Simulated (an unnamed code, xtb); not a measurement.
Bond length: GFN2-xTB against CCSD(T) for 7 species with Si–H bonds (Å; each level at its own relaxed geometries; xtb for GFN2-xTB; the unnamed code for the rest; where no basis is named, def2-TZVP; correlated levels with the program's default frozen cores; DFT functionals carry a dispersion term only where D3 is named; B3LYP without a tag has the VWN-RPA local term).

| species | quantity | GFN2-xTB |
|---|---|---|
| SiHCl, singlet | mean Si–H bond | 1.484 |
| SiHF, singlet | mean Si–H bond | 1.479 |
| SiH4, singlet | mean Si–H bond | 1.461 |
| [SiH2F]+, singlet | mean Si–H bond | 1.451 |
| SiH2, singlet | mean Si–H bond | 1.485 |
| SiH(OH), singlet | mean Si–H bond | 1.481 |
| [H3Si]+, singlet | mean Si–H bond | 1.465 |

**Question.** Predict the sign and size of the difference between GFN2-xTB and CCSD(T) for these rows.

**Answer.** Over these rows GFN2-xTB lies above CCSD(T) in 0 and below it in 7. Mean signed difference -0.027 Å (median -0.033), mean absolute 0.027 Å. Range: -0.050 (SiHF, singlet) to -0.001 ([H3Si]+, singlet); nearest: [H3Si]+, singlet. Mean absolute difference of the other levels: B3LYP/6-31G* 0.010. Closest to frozen-core CCSD(T)/def2-TZVP on these rows: B3LYP/6-31G* (levels within 20 % of the best count alike).

```
species                  quantity  GFN2-xTB  B3LYP/6-31G*  CCSD(T)  GFN2-xTB − CCSD(T)
-----------------  --------------  --------  ------------  -------  ------------------
SiHF, singlet      mean Si–H bond     1.479         1.547    1.529              -0.050
SiH(OH), singlet   mean Si–H bond     1.481         1.533    1.522              -0.041
SiHCl, singlet     mean Si–H bond     1.484         1.533    1.520              -0.036
SiH2, singlet      mean Si–H bond     1.485         1.531    1.518              -0.033
SiH4, singlet      mean Si–H bond     1.461         1.486    1.481              -0.020
[SiH2F]+, singlet  mean Si–H bond     1.451         1.470    1.462              -0.011
[H3Si]+, singlet   mean Si–H bond     1.465         1.472    1.466              -0.001
```

CCSD(T) is a level with limits of its own, so these are differences from it and not errors. How the rows were picked: each rests on the lowest structure that CCSD(T) found for a species, here main-group singlets alone whose bonds of this kind lie within 0.06 Å of each other, and only if it has the bonds drawn (isomer and cluster sets apart). 8 such values of this class stand on points that pass the checks (modes over 15 cm⁻¹, clear bonding, no singlet with degenerate open orbitals and, where defined, T1 under 0.022 for singlets or 0.03 for open shells and <S²> within 0.1 of the pure value); d metals and atoms beyond krypton are not taken. For 7 of them GFN2-xTB reaches like points (same bonds, angles within 12°, torsions within 30°, angle sums at three-coordinate atoms within 8°) that pass too; the other 1 are left out, so the spread may be understated. All of them are shown. Differences are taken before rounding.

SiHCl, singlet, SiHF, singlet, SiH2, singlet, SiH(OH), singlet: The log notes that the restricted HF determinant, a minimum among restricted ones, is lowered by spin polarisation, as is common in HF with low-lying triplets, stretched bonds or diradicals.
